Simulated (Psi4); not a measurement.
**C5H10O (tetrahydropyran) at CAM-B3LYP/6-31G(d) (spherical functions)**

Aim: the vertical ionisation energy of C5H10O (tetrahydropyran) at CAM-B3LYP/6-31G* (spherical functions), from 2 runs. 

The results are computed with Psi4 1.11.

5 further runs of the same task are left out: 3 that didn't finish, 2 set aside as unsound or not needed.

## 1. The system as given

C5H10O: 16 atoms, total charge 0, spin state singlet. SMILES: `C1CCOCC1`. The coordinates come from a PBE0-D4/def2-TZVP relaxation. This is one conformer, not always the lowest.

Bond lengths: C1–C2 1.523 Å, C2–C3 1.518 Å, C3–O4 1.409 Å, O4–C5 1.409 Å, C1–C6 1.523 Å, C5–C6 1.518 Å, C1–H7 1.097 Å, C1–H8 1.093 Å, C2–H9 1.094 Å, C2–H10 1.095 Å, C3–H11 1.103 Å, C3–H12 1.092 Å, C5–H13 1.103 Å, C5–H14 1.092 Å, C6–H15 1.094 Å, C6–H16 1.095 Å. Some angles: C1–C2–C3 110.1°, C2–C1–C6 109.9°, C2–C3–O4 111.9°, C3–O4–C5 111.9°, O4–C5–C6 111.9°, C1–C6–C5 110.1°, C1–C2–H9 111.1°, C1–C2–H10 109.8°, C3–C2–H9 109.6°, C3–C2–H10 108.8°.

## 2. Energy and forces at CAM-B3LYP/6-31G(d) (spherical functions)

Contents of calc.py:

```python
import psi4

psi4.set_memory(2200000000)
psi4.set_num_threads(1)
psi4.core.set_output_file('output.dat', False)

mol = psi4.geometry("""
C     -0.25679488     1.84730177     1.42844398
C     -2.47121375     0.76063366    -0.05330917
C     -1.96104439    -1.98166130    -0.72006124
O      0.32019519    -2.27173426    -2.06401557
C      2.41616603    -1.42169766    -0.65732234
C      2.20071835     1.35829734     0.01364382
H     -0.16646597     0.93288220     3.28742426
H     -0.52016601     3.86743790     1.77280877
H     -4.22958501     0.89680733     1.02670710
H     -2.73906353     1.83288316    -1.80355461
H     -1.89582994    -3.12658967     1.02092454
H     -3.44672817    -2.75181918    -1.92748285
H      2.59213733    -2.55245308     1.08525082
H      4.08129820    -1.78877696    -1.81957949
H      3.83703220     1.92873007     1.14232055
H      2.23932546     2.46975866    -1.73221745
units bohr
symmetry c1
""")

psi4.set_options({
    'basis': '6-31G*',
    'reference': 'rks',
    'puream': True,
    'e_convergence': 1e-09,
    'd_convergence': 1e-08,
    'scf_type': 'pk',
    'dft_radial_points': 99,
    'dft_spherical_points': 590,
})

result, w = psi4.gradient('cam-b3lyp', return_wfn=True)
print('gradient / Eh bohr^-1')
print(result.np.round(6))
print(f'energy = {w.energy():.10f} Eh')
```

Started as:

```console
$ python calc.py
```

output.dat:

```text
gradient() will perform analytic gradient computation.

   => Loading Basis Set <=

    Name: 6-31G*
    Role: ORBITAL
    Keyword: BASIS

         ---------------------------------------------------------
                                   SCF
                              RKS Reference
                        1 Threads,   2098 MiB Core
         ---------------------------------------------------------

  ==> Geometry <==

    Molecular point group: c1
    Full point group: C1

    Geometry (in Bohr), charge = 0, multiplicity = 1:

       Center              X                  Y                   Z               Mass
    ------------   -----------------  -----------------  -----------------  -----------------
         C           -0.303330692234     2.170973817007     1.786376082560    12.000000000000
         C           -2.517749562234     1.084305707007     0.304622932560    12.000000000000
         C           -2.007580202234    -1.657989252993    -0.362129137440    12.000000000000
         O            0.273659377766    -1.948062212993    -1.706083467440    15.994914619570
         C            2.369630217766    -1.098025612993    -0.299390237440    12.000000000000
         C            2.154182537766     1.681969387007     0.371575922560    12.000000000000
         H           -0.213001782234     1.256554247007     3.645356362560     1.007825032230
         H           -0.566701822234     4.191109947007     2.130740872560     1.007825032230
         H           -4.276120822234     1.220479377007     1.384639202560     1.007825032230
         H           -2.785599342234     2.156555207007    -1.445622507440     1.007825032230
         H           -1.942365752234    -2.802917622993     1.378856642560     1.007825032230
         H           -3.493263982234    -2.428147132993    -1.569550747440     1.007825032230
         H            2.545601517766    -2.228781032993     1.443182922560     1.007825032230
         H            4.034762387766    -1.465104912993    -1.461647387440     1.007825032230
         H            3.790496387766     2.252402117007     1.500252652560     1.007825032230
         H            2.192789647766     2.793430707007    -1.374285347440     1.007825032230

  Running in c1 symmetry.

  Rotational constants: A =      0.15786  B =      0.15172  C =      0.08773 [cm^-1]
  Rotational constants: A =   4732.42233  B =   4548.59000  C =   2630.20034 [MHz]
  Nuclear repulsion =  261.391276188808831

  Charge       = 0
  Multiplicity = 1
  Electrons    = 48
  Nalpha       = 24
  Nbeta        = 24

  ==> Algorithm <==

  SCF Algorithm Type is PK.
  DIIS enabled.
  MOM disabled.
  Fractional occupation disabled.
  Guess Type is SAD.
  Energy threshold   = 1.00e-09
  Density threshold  = 1.00e-08
  Integral threshold = 1.00e-12

  ==> Primary Basis <==

  Basis Set: 6-31G*
    Blend: 6-31G*
    Number of shells: 56
    Number of basis functions: 104
    Number of Cartesian functions: 110
    Spherical Harmonics?: true
    Max angular momentum: 2

  ==> DFT Potential <==

   => LibXC <=

    Version 7.1.2

   => Composite Functional: CAM-B3LYP <=

    CAM-B3LYP Hyb-GGA Exchange-Correlation Functional

    Deriv               =              1
    GGA                 =           TRUE
    Meta                =          FALSE

    Exchange Hybrid     =           TRUE
    MP2 Hybrid          =          FALSE

   => Exchange Functionals <=

    0.3500         Becke 88 [omega = 0.3300]
    0.4600   Short-range recipe for B88 functional - erf [omega = 0.3300]

   => Exact (HF) Exchange <=

    0.4600            HF,LR [omega = 0.3300]
    0.1900               HF

   => Correlation Functionals <=

    0.1900   Vosko, Wilk & Nusair (VWN5)
    0.8100   Lee, Yang & Parr

   => LibXC Density Thresholds  <==

    XC_HYB_GGA_XC_CAM_B3LYP:  1.00E-14

   => Molecular Quadrature <=

    Radial Scheme          =       TREUTLER
    Pruning Scheme         =           NONE
    Nuclear Scheme         =       TREUTLER

    Blocking Scheme        =         OCTREE
    BS radius alpha        =              1
    Pruning alpha          =              1
    Radial Points          =             99
    Spherical Points       =            590
    Total Points           =         858669
    Total Blocks           =           5870
    Max Points             =            256
    Max Functions          =            104
    Weights Tolerance      =       1.00E-15

  ==> Integral Setup <==

  Using in-core PK algorithm.
   Calculation information:
      Number of atoms:                  16
      Number of AO shells:              56
      Number of primitives:            130
      Number of atomic orbitals:       110
      Number of basis functions:       104

      Integral cutoff                 1.00e-12
      Number of threads:                 1

  Performing in-core PK
  Using 44725590 doubles for integral storage.
  We computed 1223943 shell quartets total.
  Whereas there are 1274406 unique shell quartets.

  Computing range-separated integrals for PK
  We computed 1223943 wK shell quartets total.
  Whereas there are 1274406 wK unique shell quartets.

  ==> DiskJK: Disk-Based J/K Matrices <==

    J tasked:                  Yes
    K tasked:                  Yes
    wK tasked:                 Yes
    Omega:               3.300E-01
    Memory [MiB]:              892
    Schwarz Cutoff:          1E-12

  Cached 25.0% of DFT collocation blocks in 0.550 [GiB].

  Minimum eigenvalue in the overlap matrix is 4.5576279388E-03.
  Reciprocal condition number of the overlap matrix is 7.7088688807E-04.
    Using symmetric orthogonalization.

  ==> Pre-Iterations <==

  SCF Guess: Superposition of Atomic Densities via on-the-fly atomic UHF (no occupation information).

   -------------------------
    Irrep   Nso     Nmo
   -------------------------
     A        104     104
   -------------------------
    Total     104     104
   -------------------------

  ==> Iterations <==

                        Total Energy        Delta E     RMS |[F,P]|

   @RKS iter SAD:  -271.08361193449781   -2.71084e+02   0.00000e+00
   @RKS iter   1:  -271.36859431854873   -2.84982e-01   6.59655e-03 ADIIS/DIIS
   @RKS iter   2:  -271.41905971009385   -5.04654e-02   6.24004e-03 ADIIS/DIIS
   @RKS iter   3:  -271.61839970916566   -1.99340e-01   5.76764e-04 ADIIS/DIIS
   @RKS iter   4:  -271.61954172059984   -1.14201e-03   2.72109e-04 ADIIS/DIIS
   @RKS iter   5:  -271.61982934112285   -2.87621e-04   8.08272e-05 DIIS
   @RKS iter   6:  -271.61985883111441   -2.94900e-05   4.97484e-06 DIIS
   @RKS iter   7:  -271.61985897171314   -1.40599e-07   2.66985e-06 DIIS
   @RKS iter   8:  -271.61985900897400   -3.72609e-08   3.50278e-07 DIIS
   @RKS iter   9:  -271.61985900977817   -8.04164e-10   5.00850e-08 DIIS
   @RKS iter  10:  -271.61985900979562   -1.74509e-11   2.51720e-08 DIIS
   @RKS iter  11:  -271.61985900979954   -3.92220e-12   4.34391e-09 DIIS
  Energy and wave function converged.

  ==> Post-Iterations <==

   Electrons on quadrature grid:
      Ntotal   =   48.0000071379 ; deviation = 7.138e-06

    Orbital Energies [Eh]
    ---------------------

    Doubly Occupied:

       1A    -19.204049     2A    -10.287533     3A    -10.287503
       4A    -10.245609     5A    -10.242279     6A    -10.242236
       7A     -1.110154     8A     -0.879899     9A     -0.840090
      10A     -0.715499    11A     -0.707276    12A     -0.633792
      13A     -0.564958    14A     -0.536185    15A     -0.517195
      16A     -0.506630    17A     -0.481347    18A     -0.449259
      19A     -0.440367    20A     -0.411528    21A     -0.394435
      22A     -0.380118    23A     -0.354145    24A     -0.304195

    Virtual:

      25A      0.140918    26A      0.165274    27A      0.185622
      28A      0.191662    29A      0.203816    30A      0.219916
      31A      0.225048    32A      0.230823    33A      0.236639
      34A      0.242658    35A      0.251588    36A      0.299441
      37A      0.303859    38A      0.328424    39A      0.329007
      40A      0.345758    41A      0.577699    42A      0.581302
      43A      0.605751    44A      0.610109    45A      0.638436
      46A      0.641207    47A      0.641746    48A      0.712037
      49A      0.720798    50A      0.740872    51A      0.783075
      52A      0.801979    53A      0.878619    54A      0.901889
      55A      0.914559    56A      0.918288    57A      0.947694
      58A      0.948519    59A      0.956410    60A      0.962085
      61A      0.997817    62A      1.024450    63A      1.036213
      64A      1.048376    65A      1.050475    66A      1.092818
      67A      1.169802    68A      1.263247    69A      1.388035
      70A      1.391842    71A      1.455637    72A      1.487973
      73A      1.497500    74A      1.614591    75A      1.682867
      76A      1.699456    77A      1.802220    78A      1.806194
      79A      1.851617    80A      1.884524    81A      2.003296
      82A      2.008797    83A      2.024213    84A      2.059153
      85A      2.090191    86A      2.104047    87A      2.125776
      88A      2.217556    89A      2.226507    90A      2.248587
      91A      2.319075    92A      2.373774    93A      2.449016
      94A      2.461684    95A      2.496525    96A      2.505447
      97A      2.523080    98A      2.600312    99A      2.720572
     100A      2.780614   101A      2.781512   102A      2.840429
     103A      2.869761   104A      3.026013

    Final Occupation by Irrep:
              A
    DOCC [    24 ]
    NA   [    24 ]
    NB   [    24 ]

  @RKS Final Energy:  -271.61985900979954

   => Energetics <=

    Nuclear Repulsion Energy =            261.3912761888088312
    One-Electron Energy =                -885.1406945240938740
    Two-Electron Energy =                 380.6304556813215640
    DFT Exchange-Correlation Energy =     -28.5008963558360087
    Empirical Dispersion Energy =           0.0000000000000000
    VV10 Nonlocal Energy =                  0.0000000000000000
    Total Energy =                       -271.6198590097995407

Computation Completed

Properties will be evaluated at   0.000000,   0.000000,   0.000000 [a0]

Properties computed using the SCF density matrix

 Multipole Moments:

 ------------------------------------------------------------------------------------
     Multipole            Electronic (a.u.)      Nuclear  (a.u.)        Total (a.u.)
 ------------------------------------------------------------------------------------

 L = 1.  Multiply by 2.5417464519 to convert [e a0] to [Debye]
 Dipole X            :          0.3057076           -0.3532147           -0.0475072
 Dipole Y            :         -2.1286433            2.4484875            0.3198442
 Dipole Z            :         -2.3293847            2.7895883            0.4602036
 Magnitude           :                                                    0.5624452

 ------------------------------------------------------------------------------------

	total time  =         90 seconds =       1.50 minutes

         ------------------------------------------------------------
                                   SCF GRAD
         ------------------------------------------------------------

  ==> Geometry <==

    Molecular point group: c1
    Full point group: C1

    Geometry (in Bohr), charge = 0, multiplicity = 1:

       Center              X                  Y                   Z               Mass
    ------------   -----------------  -----------------  -----------------  -----------------
         C           -0.303330692234     2.170973817007     1.786376082560    12.000000000000
         C           -2.517749562234     1.084305707007     0.304622932560    12.000000000000
         C           -2.007580202234    -1.657989252993    -0.362129137440    12.000000000000
         O            0.273659377766    -1.948062212993    -1.706083467440    15.994914619570
         C            2.369630217766    -1.098025612993    -0.299390237440    12.000000000000
         C            2.154182537766     1.681969387007     0.371575922560    12.000000000000
         H           -0.213001782234     1.256554247007     3.645356362560     1.007825032230
         H           -0.566701822234     4.191109947007     2.130740872560     1.007825032230
         H           -4.276120822234     1.220479377007     1.384639202560     1.007825032230
         H           -2.785599342234     2.156555207007    -1.445622507440     1.007825032230
         H           -1.942365752234    -2.802917622993     1.378856642560     1.007825032230
         H           -3.493263982234    -2.428147132993    -1.569550747440     1.007825032230
         H            2.545601517766    -2.228781032993     1.443182922560     1.007825032230
         H            4.034762387766    -1.465104912993    -1.461647387440     1.007825032230
         H            3.790496387766     2.252402117007     1.500252652560     1.007825032230
         H            2.192789647766     2.793430707007    -1.374285347440     1.007825032230

  Nuclear repulsion =  261.391276188808831

  ==> Basis Set <==

  Basis Set: 6-31G*
    Blend: 6-31G*
    Number of shells: 56
    Number of basis functions: 104
    Number of Cartesian functions: 110
    Spherical Harmonics?: true
    Max angular momentum: 2

  ==> DirectJKGrad: Integral-Direct SCF Gradients <==

    Gradient:                    1
    J tasked:                  Yes
    K tasked:                  Yes
    wK tasked:                 Yes
    Omega:               3.300E-01
    Integrals threads:           1
    Schwarz Cutoff:          1E-12

  ==> DFT Potential <==

   => LibXC <=

    Version 7.1.2

   => Composite Functional: CAM-B3LYP <=

    CAM-B3LYP Hyb-GGA Exchange-Correlation Functional

    Deriv               =              1
    GGA                 =           TRUE
    Meta                =          FALSE

    Exchange Hybrid     =           TRUE
    MP2 Hybrid          =          FALSE

   => Exchange Functionals <=

    0.3500         Becke 88 [omega = 0.3300]
    0.4600   Short-range recipe for B88 functional - erf [omega = 0.3300]

   => Exact (HF) Exchange <=

    0.4600            HF,LR [omega = 0.3300]
    0.1900               HF

   => Correlation Functionals <=

    0.1900   Vosko, Wilk & Nusair (VWN5)
    0.8100   Lee, Yang & Parr

   => LibXC Density Thresholds  <==

    XC_HYB_GGA_XC_CAM_B3LYP:  1.00E-14

   => Molecular Quadrature <=

    Radial Scheme          =       TREUTLER
    Pruning Scheme         =           NONE
    Nuclear Scheme         =       TREUTLER

    Blocking Scheme        =         OCTREE
    BS radius alpha        =              1
    Pruning alpha          =              1
    Radial Points          =             99
    Spherical Points       =            590
    Total Points           =         858669
    Total Blocks           =           5870
    Max Points             =            256
    Max Functions          =            104
    Weights Tolerance      =       1.00E-15

  -Total Gradient:
     Atom            X                  Y                   Z
    ------   -----------------  -----------------  -----------------
       1        0.000282780949    -0.001899767418    -0.002878450424
       2        0.003221855908    -0.001712324427     0.000723329796
       3        0.001737842687     0.003744157219    -0.000159192848
       4       -0.000069910315     0.000212818854     0.002851815552
       5       -0.002616875780     0.003187152511    -0.000219998938
       6       -0.002702198416    -0.002473101583     0.000638829413
       7       -0.000034298873     0.000374405357    -0.000993301853
       8        0.000164833137    -0.001257348112    -0.000304429865
       9        0.001135116641    -0.000291716716    -0.000584801535
      10        0.000028970858    -0.000467956780     0.000836547995
      11        0.000256598285     0.000416823970    -0.000599325942
      12        0.000618141794     0.000513933661     0.000550543439
      13       -0.000336458487     0.000341266051    -0.000608328292
      14       -0.000743364217     0.000340779818     0.000531824133
      15       -0.001009517677    -0.000566970975    -0.000616074742
      16        0.000066303029    -0.000461043813     0.000833607296

	total time  =         42 seconds =       0.70 minutes
```

The script printed:

```text
gradient / Eh bohr^-1
[[ 2.830e-04 -1.900e-03 -2.878e-03]
 [ 3.222e-03 -1.712e-03  7.230e-04]
 [ 1.738e-03  3.744e-03 -1.590e-04]
 [-7.000e-05  2.130e-04  2.852e-03]
 [-2.617e-03  3.187e-03 -2.200e-04]
 [-2.702e-03 -2.473e-03  6.390e-04]
 [-3.400e-05  3.740e-04 -9.930e-04]
 [ 1.650e-04 -1.257e-03 -3.040e-04]
 [ 1.135e-03 -2.920e-04 -5.850e-04]
 [ 2.900e-05 -4.680e-04  8.370e-04]
 [ 2.570e-04  4.170e-04 -5.990e-04]
 [ 6.180e-04  5.140e-04  5.510e-04]
 [-3.360e-04  3.410e-04 -6.080e-04]
 [-7.430e-04  3.410e-04  5.320e-04]
 [-1.010e-03 -5.670e-04 -6.160e-04]
 [ 6.600e-05 -4.610e-04  8.340e-04]]
energy = -271.6198590098 Eh
```

Run time: 2.2 min. Hardware: 1 thread of Intel Xeon Platinum 8259CL at 2.50GHz (Skylake/Cascade Lake), shared host; peak memory 1.2 GiB.

[end of part 1 of 2]
